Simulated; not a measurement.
Job for the program: R-B3LYP/def2-TZVPPD on CH4O (SMILES CO) with ghost functions, monomers drawn apart or pushed together. Files ending in .json are basis or fitting sets from the Basis Set Exchange.

Input:
```yaml
crystal:
  periodic: [false, false, false]
  atoms:
    - {symbol: C, position_ang: [-0.19362686, -0.83364615, 4.90225300]}
    - {symbol: O, position_ang: [-0.69630280, 0.37076526, 4.34815422]}
    - {symbol: H, position_ang: [-0.34147415, -1.69099663, 4.23486562]}
    - {symbol: H, position_ang: [-0.74745079, -1.01917981, 5.82197848]}
    - {symbol: H, position_ang: [0.87180158, -0.76307868, 5.15096332]}
    - {symbol: H, position_ang: [-0.24050610, 0.53595668, 3.51535696]}
basis:
  gaussian:
    orbitals: def2-TZVPPD.json
    ghost_atoms:
      - {symbol: C, position_ang: [0.68015228, 0.49605873, 0.41921731]}
      - {symbol: O, position_ang: [0.85019996, 0.37850107, -0.68467860]}
hamiltonian:
  xc: {name: B3LYP}
scf: {lower_state_search: off}
```

Problem. What total energy does the run end on?

Solution. -115.7805 hartree.
